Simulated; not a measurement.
## Cubic perovskite KNbO3 (cubic high-temperature phase): smallest direct gap on the k points sampled by level of theory

No measured value is used here.

| level (code) | value (eV) |
|---|---|
| LDA | 2.12 |
| PBE | 2.19 |
| PBE+SOC | 2.13 |
| PBEsol | 2.14 |
| PBEsol+SOC | ___ |
| RPBE | 2.22 |
| r²SCAN | 2.59 |
| B3LYP (VWN-RPA form) | ___ |
| dielectric-dependent PBE hybrid | 3.41 |
| HSE06 | ___ |
| PBE0 | ___ |
| Hartree–Fock | 11.71 |

Some entries are withheld; supply them.


- PBEsol+SOC, value (eV): 2.07
- B3LYP (VWN-RPA form), value (eV): 3.83
- HSE06, value (eV): 3.48
- PBE0, value (eV): 4.20

At these levels the smallest gap is indirect and lower: LDA 1.46, PBE 1.54, PBE+SOC 1.50, PBEsol 1.48, PBEsol+SOC 1.44, RPBE 1.57, r²SCAN 1.90, B3LYP (VWN-RPA form) 3.16, dielectric-dependent PBE hybrid 2.73, HSE06 2.78, PBE0 3.51, Hartree–Fock 10.96 eV. Computed values are for a static lattice. Spin–orbit coupling is included only where a level's name says +SOC; with heavier elements it mostly lowers gaps and can invert bands.  Values are at the measured cell. Cutoffs and k meshes differ between the levels. The program's density-functional and Hartree–Fock values are scalar-relativistic unless marked +SOC, with PAW data made under PBE.
